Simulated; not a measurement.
Compare A (`C=C1C=C1S`) with its isomer B (`CC#CC=S`).

Program: an electronic-structure code. Geometries: PBE0-D4/def2-TZVP. ΔE: electronic, gas phase. CCSD(T)/CBS adds triple-zeta CCSD(T) − MP2 to the extrapolated MP2 energy (def2 sets, frozen cores). DFT in def2-TZVPP. Each species was taken in one conformer, which may not be the lowest.

(1) Which is lower in electronic energy at CCSD(T)/CBS, and by how much? (An estimate is asked.)

(2) Give E(B) − E(A) in kJ/mol with BLYP-D4, CCSD(T)/def2-SVP, HF/def2-TZVPP, CCSD/def2-TZVPP, CCSD(T)/def2-TZVPP, PBE0-D4, MP2/def2-TZVPP. (Best estimate.)

(3) Does the order hold for the free energy at 298.15 K (harmonic terms from PBE0-D4)? (An estimate is asked.)

Largest T1 diagnostic: 0.016.

Results:

(1) The calculation gave: B, by 95.4 kJ/mol.

(2) Computed: BLYP-D4 -99.1, CCSD(T)/def2-SVP -102.4, HF/def2-TZVPP -93.3, CCSD/def2-TZVPP -96.0, CCSD(T)/def2-TZVPP -99.1, PBE0-D4 -67.3, MP2/def2-TZVPP -99.1. None reverses the order clearly.

(3) Computed: Yes: G(B) − G(A) = -95.5 kJ/mol, for one conformer each. Modes under 60 cm⁻¹, often nearly free rotors, make the harmonic entropy too high.

From PBE to PBE0 (25 % exact exchange), in def2-TZVPP and without D4, E(B) − E(A) moves by +7.4 kJ/mol. The D4 term adds +4.5 kJ/mol with B3LYP and +2.3 kJ/mol with PBE0; it sums over pairs of atoms, weighted by their polarisabilities, and B3LYP, whose exchange is more repulsive, gets the larger term.

B3LYP here is the variant with VWN-RPA as its local correlation; programs differ in this.

Wall-clock times of runs on species here (9 atoms): BLYP-D4/def2-TZVPP single point (2 runs), 2.9 to 3.1 s each; CCSD(T)/def2-SVP single point (2 runs), 4.5 to 6.5 s each; PBE0-D4/def2-TZVP relaxation (2 runs), 31 to 50 s each; PBE0-D4/def2-TZVP vibrational analysis (2 runs), 2.9 to 3.3 min each. They ran on 2 threads of Arm Neoverse V1. The hosts were shared, and the program was a development build.
